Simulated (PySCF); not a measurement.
Gas-phase reaction: 3 CF₂ + 2 CH₂F₂ + C₅H₆ (cyclopentadiene) → 5 CH₂CF₂

Energies from PySCF (xtb for GFN2), thermal terms from the rigid-rotor harmonic-oscillator model, ideal gas at 1 bar. † marks an energy on the PBE0/def2-TZVP geometry and frequencies; other levels use their own. MP2 freezes the core. All species are closed-shell singlets. B3LYP is the form with VWN-RPA correlation. MP2 isn't extrapolated to the basis-set limit; its ΔH°(298 K) is -432.6 kJ in def2-SVP and -413.3 kJ in def2-TZVPP. The harmonic model lacks anharmonicity and excited electronic states, which grow with temperature; levels with a mode under 35 cm⁻¹ are left out. Warning, point group unlike the PBE0 one: C₅H₆ (cyclopentadiene) (GFN2-xTB).

```json
[
 {"level": "B3LYP/def2-TZVP†", "ΔE electronic, kJ": "-447", "ΔH°(298 K), kJ": "-439", "ΔS°(298 K), J/K": "-165", "ΔG°(1400 K), kJ": "-230"},
 {"level": "BLYP/def2-TZVP†", "ΔE electronic, kJ": "-438", "ΔH°(298 K), kJ": "-430", "ΔS°(298 K), J/K": "-165", "ΔG°(1400 K), kJ": "-222"},
 {"level": "GFN2-xTB", "ΔE electronic, kJ": "-664", "ΔH°(298 K), kJ": "-657", "ΔS°(298 K), J/K": "-161", "ΔG°(1400 K), kJ": "-458"},
 {"level": "HF/def2-TZVP†", "ΔE electronic, kJ": "-356", "ΔH°(298 K), kJ": "-348", "ΔS°(298 K), J/K": "-165", "ΔG°(1400 K), kJ": "-139"},
 {"level": "M06-2X/def2-TZVP†", "ΔE electronic, kJ": "-447", "ΔH°(298 K), kJ": "-439", "ΔS°(298 K), J/K": "-165", "ΔG°(1400 K), kJ": "-230"},
 {"level": "MP2/def2-SVP†", "ΔE electronic, kJ": "-441", "ΔH°(298 K), kJ": "-433", "ΔS°(298 K), J/K": "-165", "ΔG°(1400 K), kJ": "-224"},
 {"level": "PBE0/def2-QZVP†", "ΔE electronic, kJ": "-460", "ΔH°(298 K), kJ": "-452", "ΔS°(298 K), J/K": "-165", "ΔG°(1400 K), kJ": "-243"},
 {"level": "LDA/def2-TZVP†", "ΔE electronic, kJ": "-547", "ΔH°(298 K), kJ": "-539", "ΔS°(298 K), J/K": "-165", "ΔG°(1400 K), kJ": "-330"}
]
```
ΔH° is lowest at GFN2-xTB and highest at HF/def2-TZVP†. No reference value is set beside these.
